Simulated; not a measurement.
Reactions of `OCNCO`.

Computed with an electronic-structure code on PBE0-D4/def2-TZVP structures; ΔE is electronic, products minus reactants. CBS: MP2 limit from def2 TZ/QZ plus the TZ coupled-cluster correction, frozen cores. This one scheme is used for every species, atoms too. DFT in def2-TZVPP. Open shells (•) are unrestricted, without spin–orbit coupling. Spin–orbit coupling would lower the free atoms: a little for C, O. Each species was taken in one conformer, which may not be the lowest.

```
                         reaction  CCSD(T)/CBS(def2) (kJ/mol)
`OCNCO` → 2 C• + 7 H• + N• + 2 O•                        4524
                `OCNCO` → `NCOCO`                          27
    `OCNCO` + NH₃ → `NCNCO` + H₂O                           0
      `OCNCO` + H₂ → `CNCO` + H₂O                           ?
```

(1) Fill in the missing values. (Best estimate.)

Largest T1 diagnostic: 0.011, for `NCOCO`.

Results:

(1) Computed: `OCNCO` + H₂ → `CNCO` + H₂O: -71.0 kJ/mol.

Wall times of runs on species here: CCSD(T)/def2-TZVPP single point (7 runs), 0.1 s to 6.1 min each. They ran on 2 to 4 threads of various AMD EPYC and Arm Neoverse processors (where recorded). Some shared hosts; development build.
